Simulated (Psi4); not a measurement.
# HNO3 (nitric acid): B3LYP/6-31G(d) (Cartesian functions)

What is the vertical ionisation energy of HNO3 (nitric acid) at B3LYP/6-31G* (Cartesian functions)? 

The results are computed with Psi4 1.11.

2 further runs of the same task are left out: 1 that didn't finish, 1 set aside as unsound or not needed.

### 1 The structure to begin with

HNO3: 5 atoms, total charge 0, spin state singlet. As SMILES, `O=[N+]([O-])O`. Geometry: relaxed at PBE0-D4/def2-TZVP. This is one conformer, not always the lowest.

Bond lengths: O1–N2 1.186 Å, N2–O3 1.201 Å, N2–O4 1.385 Å, O4–H5 0.970 Å. Angles: O1–N2–O3 130.2°, O1–N2–O4 114.2°, O3–N2–O4 115.7°, N2–O4–H5 103.1°.

### 2 A single-point energy at B3LYP/6-31G(d) (Cartesian functions)

Input file hno3.py:

```python
import psi4

psi4.set_memory(2200000000)
psi4.set_num_threads(1)
psi4.core.set_output_file('run.log', False)

geom = psi4.geometry("""
0 1
O
N 1 1.185656
O 2 1.200669 1 130.1653
O 2 1.38531 1 114.16663 3 179.9927
H 4 0.970144 2 103.14483 1 -179.99118
symmetry c1
no_reorient
no_com
""")

psi4.set_options({
    'basis': '6-31G*',
    'puream': False,
    'e_convergence': 1e-09,
    'd_convergence': 1e-08,
    'scf_type': 'pk',
    'dft_radial_points': 99,
    'dft_spherical_points': 590,
})

e_tot, wfn = psi4.energy('b3lyp', return_wfn=True)
psi4.oeprop(wfn, 'LOWDIN_CHARGES', 'QUADRUPOLE', 'WIBERG_LOWDIN_INDICES', title='B3LYP')
print(f'b3lyp energy: {e_tot:.10f} Eh')
```

Command:

```bash
$ python hno3.py
```

run.log, shortened:

```text
[...]
  Running in c1 symmetry.
[...]
  Nuclear repulsion =  127.635955948756916
[...]
  Multiplicity = 1
[...]
  Nalpha       = 16
  Nbeta        = 16
[...]
    Number of basis functions: 62
[...]
   @RKS iter   1:  -280.66149365631821    8.38248e-02   1.29094e-02 ADIIS/DIIS
[...]
   @RKS iter  12:  -280.87714765807027   -1.13687e-13   1.29669e-09 DIIS
[...]
    Orbital Energies [Eh]
    ---------------------
    Doubly Occupied:
       1A    -19.252139     2A    -19.217552     3A    -19.216983
       4A    -14.651848     5A     -1.313588     6A     -1.124880
       7A     -1.097013     8A     -0.712520     9A     -0.596754
      10A     -0.596609    11A     -0.556589    12A     -0.487244
      13A     -0.378799    14A     -0.361115    15A     -0.348178
      16A     -0.325529
[...]
  @RKS Final Energy:  -280.87714765807027
   => Energetics <=
    Nuclear Repulsion Energy =            127.6359559487569157
    One-Electron Energy =                -637.4138720424193707
    Two-Electron Energy =                 255.5591335443125445
    DFT Exchange-Correlation Energy =     -26.6583651087203997
    Empirical Dispersion Energy =           0.0000000000000000
    VV10 Nonlocal Energy =                  0.0000000000000000
    Total Energy =                       -280.8771476580702711
[...]
 Multipole Moments:
 ------------------------------------------------------------------------------------
     Multipole            Electronic (a.u.)      Nuclear  (a.u.)        Total (a.u.)
 ------------------------------------------------------------------------------------
 L = 1.  Multiply by 2.5417464519 to convert [e a0] to [Debye]
 Dipole X            :         -0.0001208            0.0002228            0.0001020
 Dipole Y            :         -0.4968677            0.9128254            0.4159577
 Dipole Z            :         -0.5243609            1.3644923            0.8401315
 Magnitude           :                                                    0.9374656
 L = 2.  Multiply by 1.3450342976 to convert [e a0^2] to [Debye ang]
 Quadrupole XX       :        -15.2475946            0.0000008          -15.2475939
 Quadrupole XY       :         -0.0061851            0.0062352            0.0000501
[...]
```

On the terminal:

```text
b3lyp energy: -280.8771476581 Eh
```

Run time: 7.8 s. Hardware: 1 thread of Intel Xeon 6975P-C (Granite Rapids), shared host; peak memory 0.7 GiB.

### 3 The doublet cation: energy and gradient at UB3LYP/6-31G(d) (Cartesian functions)

Input file hno3.in:

```
memory 2200 mb

molecule mol {
  1 2
  O
  N 1 R2
  O 2 R3 1 A3
  O 2 R4 1 A4 3 D4
  H 4 R5 2 A5 1 D5

  R2 = 1.185656
  R3 = 1.200669
  A3 = 130.1653
  R4 = 1.38531
  A4 = 114.16663
  D4 = 179.9927
  R5 = 0.970144
  A5 = 103.14483
  D5 = -179.99118
  symmetry c1
  no_reorient
  no_com
}

set reference uks
set puream false
set e_convergence 1e-09
set d_convergence 1e-08
set scf_type pk
set dft_radial_points 99
set dft_spherical_points 590
set maxiter 100

E, wfn = gradient("b3lyp/6-31G*", return_wfn=True)
oeprop(wfn, "LOWDIN_CHARGES", "MAYER_INDICES", "WIBERG_LOWDIN_INDICES", title="B3LYP")
print_variables()
```

Command:

```bash
$ psi4 -i hno3.in -o hno3.out -n 1
```

hno3.out, shortened:

```text
[...]
  Running in c1 symmetry.
[...]
  Nuclear repulsion =  127.635955948756916
[...]
  Multiplicity = 2
[...]
  Nalpha       = 16
  Nbeta        = 15
[...]
    Number of basis functions: 62
[...]
   @UKS iter   1:  -280.27473221276404    4.70586e-01   1.04468e-02 ADIIS/DIIS
[...]
   @UKS iter  18:  -280.42816880969610   -1.13687e-12   8.79357e-09 DIIS
[...]
   @S^2 Observed:                7.590126695E-01
[...]
  @UKS Final Energy:  -280.42816880969610
   => Energetics <=
    Nuclear Repulsion Energy =            127.6359559487569157
    One-Electron Energy =                -626.4448026143791139
    Two-Electron Energy =                 244.6609999923237808
    DFT Exchange-Correlation Energy =     -26.2803221363976789
    Empirical Dispersion Energy =           0.0000000000000000
    VV10 Nonlocal Energy =                  0.0000000000000000
    Total Energy =                       -280.4281688096961034
[...]
 Multipole Moments:
 ------------------------------------------------------------------------------------
     Multipole            Electronic (a.u.)      Nuclear  (a.u.)        Total (a.u.)
 ------------------------------------------------------------------------------------
 L = 1.  Multiply by 2.5417464519 to convert [e a0] to [Debye]
 Dipole X            :         -0.0001274            0.0002228            0.0000954
 Dipole Y            :         -0.7943081            0.9128254            0.1185173
 Dipole Z            :         -0.5133486            1.3644923            0.8511437
 Magnitude           :                                                    0.8593555
[...]
  -Total Gradient:
     Atom            X                  Y                   Z
    ------   -----------------  -----------------  -----------------
       1        0.000008667405     0.030415798469     0.040867191691
       2       -0.000026402371    -0.111615120956    -0.043447930543
       3        0.000009194766     0.055719286207    -0.002806651871
       4        0.000012982872     0.032838308330     0.033207098799
       5       -0.000004442847    -0.007352903570    -0.027824208214
[...]
```

Run time: 16 s. Hardware: 1 thread of Intel Xeon 6975P-C (Granite Rapids), shared host; peak memory 0.71 GiB.

### 4 Outcome

Level: B3LYP/6-31G* (Cartesian functions).

| quantity | value |
| --- | --- |
| singlet HNO3: total energy | -280.87715 Eh |
| singlet HNO3: dipole moment | 2.38 D |
| singlet HNO3: HOMO energy | -8.86 eV |
| singlet HNO3: LUMO energy | -1.81 eV |
| singlet HNO3: HOMO–LUMO gap | 7.04 eV |
| doublet cation: total energy | -280.42817 Eh |
| doublet cation: HOMO energy (highest over α and β) | -18.11 eV |
| doublet cation: LUMO energy (lowest over α and β) | -15.55 eV |
| doublet cation: ⟨S²⟩ | 0.759 |
| doublet cation: largest force on an atom | 6.159 eV/Å |
| vertical ionisation energy (to the doublet cation) | 12.217 eV |

In words: Removing an electron at fixed nuclei costs 12.22 eV (1179 kJ/mol). The negative HOMO energy of the first species, 8.86 eV, lies 3.36 eV below that difference.
